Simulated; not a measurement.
Calculated with an electronic-structure code (gas phase, PBE0-D4/def2-TZVP geometries, no zero-point term in ΔE). CCSD(T)/CBS adds triple-zeta CCSD(T) − MP2 to the extrapolated MP2 energy (def2 sets, frozen cores). This one scheme is used for every species. DFT in def2-TZVPP. Each species was taken in one conformer, which may not be the lowest.

Reaction (hydrogenolysis of a C–O bond): `CCOCC#N` + H₂ → acetonitrile + ethanol

`CCOCC#N`:

Cartesian coordinates in Å:
```
C -0.567 1.505 0.378
C -0.954 0.044 0.434
O 0.095 -0.809 0.873
C 1.162 -0.936 -0.013
C 0.772 -1.514 -1.308
N 0.455 -1.952 -2.322
H -0.168 1.837 1.339
H 0.174 1.711 -0.398
H -1.449 2.107 0.147
H -1.326 -0.299 -0.540
H -1.751 -0.111 1.164
H 1.667 0.019 -0.212
H 1.890 -1.602 0.456
```

H₂:

```xyz
2

H     0.200    0.265    0.171
H    -0.200   -0.265   -0.171
```

`CC#N`:

```xyz
6

C    -0.386    0.262   -0.142
C     0.762   -0.517    0.280
N     1.672   -1.134    0.613
H    -0.191    0.721   -1.112
H    -1.264   -0.380   -0.226
H    -0.593    1.048    0.586
```

`CCO`:

```xyz
9

C     0.902   -0.137    0.038
C    -0.481    0.456   -0.125
O    -1.479   -0.525   -0.320
H     1.653    0.651    0.137
H     1.160   -0.755   -0.824
H     0.959   -0.761    0.935
H    -0.518    1.091   -1.014
H    -0.724    1.094    0.736
H    -1.473   -1.114    0.438
```

Problem. Is it downhill or uphill in electronic energy at CCSD(T)/CBS, and by how much? (Estimate.)

Solution. Computed: Downhill: ΔE = -1.16 eV.

Problem. What do these levels give: PBE-D4, r2SCAN-D4, PBE0-D4, ωB97X-V, ωB97M-V, B2PLYP, PBE, r2SCAN, CCSD/def2-TZVPP, MP2/def2-QZVPP, MP2/CBS(def2), CCSD/CBS(def2)? (Best estimate.)

Solution. The calculation gave: PBE-D4 -1.12, r2SCAN-D4 -1.13, PBE0-D4 -1.18, ωB97X-V -1.13, ωB97M-V -1.15, B2PLYP -1.21, PBE -1.19, r2SCAN -1.16, CCSD/def2-TZVPP -1.19, MP2/def2-QZVPP -1.15, MP2/CBS(def2) -1.16, CCSD/CBS(def2) -1.22 eV.

Largest T1 diagnostic among the species: 0.012.

From PBE to PBE0 (25 % exact exchange), in def2-TZVPP and without D4, ΔE moves by −0.05 eV. In def2-TZVPP, CCSD(T) changes the Hartree–Fock value by +0.21 eV (the triples alone add +0.06 eV) and MP2 changes it by +0.21 eV.

Wall times of runs on species here (2 to 13 atoms): PBE-D4/def2-TZVPP single point (4 runs), 0.1 to 8 s each on 2 to 4 threads, plus one NVIDIA H100 GPU for one of the runs; r2SCAN-D4/def2-TZVPP single point (4 runs), 0.2 to 9.5 s each on 2 to 4 threads, plus one NVIDIA H100 GPU for one of the runs; CCSD(T)/def2-TZVPP single point (4 runs), 0.1 to 30 s each on 2 to 4 threads, plus one NVIDIA H100 GPU for one of the runs; CCSD(T)/def2-QZVPP single point (2 runs), 0.15 to 35 s each on 2 to 4 threads. They ran on AMD EPYC 7R13 or Intel Xeon Platinum 8488C (where recorded). Some hosts and some GPUs were shared with other jobs. The program was a development build.
